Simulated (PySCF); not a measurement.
PySCF input (M06-2X/def2-TZVPD):

```python
from pyscf import gto, scf, dft

mol = gto.M(
    atom='''
    C     1.37760322    0.01843291    0.01132496
    C     0.10270912    0.44661529   -0.00225393
    H     2.05690146    0.90275969    0.01081884
    H    -0.21628020    1.51104003   -0.01231293
    C    -1.08779556   -0.49380738   -0.00560757
    H    -0.72120087   -1.52504187    0.00461626
    H    -1.74458285   -0.35197269    0.86878207
    H    -1.72993823   -0.36423013   -0.89268502
    ''',
    basis='def2-tzvpd',
    charge=-1,
    spin=0,
    verbose=4,
)

mf = dft.RKS(mol, xc='m062x').density_fit(auxbasis='def2-universal-jkfit')
mf.grids.level = 4
mf.conv_tol = 1e-9
mf.max_cycle = 100
mf.max_memory = 1500
mf.kernel()
if not mf.converged:
    mf = mf.newton()
    mf.kernel(mf.make_rdm1())
mf.analyze()
```

End of the output:

```
Extra cycle  E= -117.222375187475  delta_E= -2.73e-12  |g|= 5.79e-07  |ddm|= 0.000107
converged SCF energy = -117.222375187475
**** SCF Summaries ****
Total Energy =                        -117.222375187474967
Nuclear Repulsion Energy =              63.716595322395300
One-electron Energy =                 -287.528733435570530
Two-electron Energy =                  106.589762925700242
Two-electron Coulomb Energy =          124.785630233620310
DFT Exchange-Correlation Energy =      -18.195867307920068
HOMO-LUMO gap [eV] =                     4.898556390793679
**** MO energy ****
MO #1   energy= -10.338432520565   occ= 2
MO #2   energy= -10.3058229716517  occ= 2
MO #3   energy= -10.2663164895443  occ= 2
MO #4   energy= -0.652885090398573 occ= 2
MO #5   energy= -0.540535827586229 occ= 2
MO #6   energy= -0.372699112060051 occ= 2
MO #7   energy= -0.306632643964467 occ= 2
MO #8   energy= -0.284740698467869 occ= 2
MO #9   energy= -0.224902544393565 occ= 2
MO #10  energy= -0.185801130887111 occ= 2
MO #11  energy= -0.0730679656770334 occ= 2
MO #12  energy= -0.0110935314881573 occ= 2
MO #13  energy= 0.168925097007771  occ= 0
MO #14  energy= 0.185959565391968  occ= 0
MO #15  energy= 0.211177935524802  occ= 0
MO #16  energy= 0.237064951592949  occ= 0
MO #17  energy= 0.261891859759187  occ= 0
MO #18  energy= 0.267235557858576  occ= 0
MO #19  energy= 0.269179028287641  occ= 0
MO #20  energy= 0.289965531744281  occ= 0
MO #21  energy= 0.312847202793336  occ= 0
MO #22  energy= 0.317508554717112  occ= 0
MO #23  energy= 0.3357713510418    occ= 0
MO #24  energy= 0.338896398833407  occ= 0
MO #25  energy= 0.34689161739069   occ= 0
MO #26  energy= 0.381644542661187  occ= 0
MO #27  energy= 0.386770682252339  occ= 0
MO #28  energy= 0.396590876884337  occ= 0
MO #29  energy= 0.4200251942535    occ= 0
MO #30  energy= 0.426032093154484  occ= 0
MO #31  energy= 0.42951502429921   occ= 0
MO #32  energy= 0.437058788200948  occ= 0
MO #33  energy= 0.442880497687578  occ= 0
MO #34  energy= 0.453586100012972  occ= 0
MO #35  energy= 0.468861194200122  occ= 0
MO #36  energy= 0.473627289502011  occ= 0
MO #37  energy= 0.473766641760578  occ= 0
MO #38  energy= 0.484552132021049  occ= 0
MO #39  energy= 0.493237393479599  occ= 0
MO #40  energy= 0.502376711581934  occ= 0
MO #41  energy= 0.515870476118666  occ= 0
MO #42  energy= 0.54125411802659   occ= 0
MO #43  energy= 0.567338939504149  occ= 0
MO #44  energy= 0.571802039920855  occ= 0
MO #45  energy= 0.572432495586911  occ= 0
MO #46  energy= 0.589667742329469  occ= 0
MO #47  energy= 0.597685570249338  occ= 0
MO #48  energy= 0.601834122556643  occ= 0
MO #49  energy= 0.614017093911896  occ= 0
MO #50  energy= 0.617849933104344  occ= 0
MO #51  energy= 0.645655586735741  occ= 0
MO #52  energy= 0.652038904845771  occ= 0
MO #53  energy= 0.695648159099277  occ= 0
MO #54  energy= 0.702450589719316  occ= 0
MO #55  energy= 0.742912841483234  occ= 0
MO #56  energy= 0.759642096239786  occ= 0
MO #57  energy= 0.792880650188374  occ= 0
MO #58  energy= 0.794046058568326  occ= 0
MO #59  energy= 0.815805890397254  occ= 0
MO #60  energy= 0.815920824670547  occ= 0
MO #61  energy= 0.83629315247067   occ= 0
MO #62  energy= 0.863693728477353  occ= 0
MO #63  energy= 0.880999839454402  occ= 0
MO #64  energy= 0.892223318818133  occ= 0
MO #65  energy= 0.9011943456681    occ= 0
MO #66  energy= 0.917796019692697  occ= 0
MO #67  energy= 0.948753762280769  occ= 0
MO #68  energy= 0.967012056439922  occ= 0
MO #69  energy= 0.995181498831535  occ= 0
MO #70  energy= 1.02179738728655   occ= 0
MO #71  energy= 1.07822915390567   occ= 0
MO #72  energy= 1.10113536308369   occ= 0
MO #73  energy= 1.17474391051173   occ= 0
MO #74  energy= 1.22616543864607   occ= 0
MO #75  energy= 1.31017444986981   occ= 0
MO #76  energy= 1.31881912709178   occ= 0
MO #77  energy= 1.32353629645798   occ= 0
MO #78  energy= 1.37457200881537   occ= 0
MO #79  energy= 1.38039858721162   occ= 0
MO #80  energy= 1.43715123858079   occ= 0
MO #81  energy= 1.47678656623075   occ= 0
MO #82  energy= 1.51471746282262   occ= 0
MO #83  energy= 1.57339741530408   occ= 0
MO #84  energy= 1.67034586869496   occ= 0
MO #85  energy= 1.67869760861305   occ= 0
MO #86  energy= 1.84188780752253   occ= 0
MO #87  energy= 1.86187023035261   occ= 0
MO #88  energy= 1.93899691061536   occ= 0
MO #89  energy= 1.9848509717739    occ= 0
MO #90  energy= 2.00404706494772   occ= 0
MO #91  energy= 2.00888944879401   occ= 0
MO #92  energy= 2.04432461965147   occ= 0
MO #93  energy= 2.05082593982393   occ= 0
MO #94  energy= 2.07751846403647   occ= 0
MO #95  energy= 2.12072451113832   occ= 0
MO #96  energy= 2.15261180949375   occ= 0
MO #97  energy= 2.18644702330148   occ= 0
MO #98  energy= 2.22300604636947   occ= 0
MO #99  energy= 2.26194796954217   occ= 0
MO #100 energy= 2.28790644557404   occ= 0
MO #101 energy= 2.313392559738     occ= 0
MO #102 energy= 2.36505155304397   occ= 0
MO #103 energy= 2.48758242318563   occ= 0
MO #104 energy= 2.53128263296255   occ= 0
MO #105 energy= 2.57810226108784   occ= 0
MO #106 energy= 2.60107568038189   occ= 0
MO #107 energy= 2.66482511264028   occ= 0
[...]
```
